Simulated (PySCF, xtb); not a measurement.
Homolysis of single bonds, series Al CH3-OH. Gas-phase values, no solvent. One relaxed conformer stands for each flexible species; it need not be the lowest. Strings in code marks are SMILES.

Quantity: homolytic bond dissociation enthalpy at 298 K (no spin–orbit term), in kJ/mol. Thermal and zero-point terms are GFN2-xTB rigid-rotor harmonic values (xtb).

A: Al–O bond of `[CH3][Al]([CH3])[OH]` (C–Al–O–H torsion 179°), giving `[CH3][Al][CH3]` and `[OH]`
B: C–Al bond of `[CH3][Al]([CH3])[CH3]`, giving `[CH3]` and `[CH3][Al][CH3]`
C: C–Al bond of `[CH3][Al]([CH3])[OH]` (C–Al–O–H torsion 179°), giving `[CH3]` and `[CH3][Al][OH]` (C–Al–O–H torsion 180°)

Rank these by homolytic bond dissociation enthalpy at 298 K (no spin–orbit term) (lowest first), as PBE-D3(BJ)/def2-TZVP // r2SCAN-D4/def2-TZVP (PySCF) gives it.

C (331.1 kJ/mol), B (333.5 kJ/mol), A (532.8 kJ/mol)
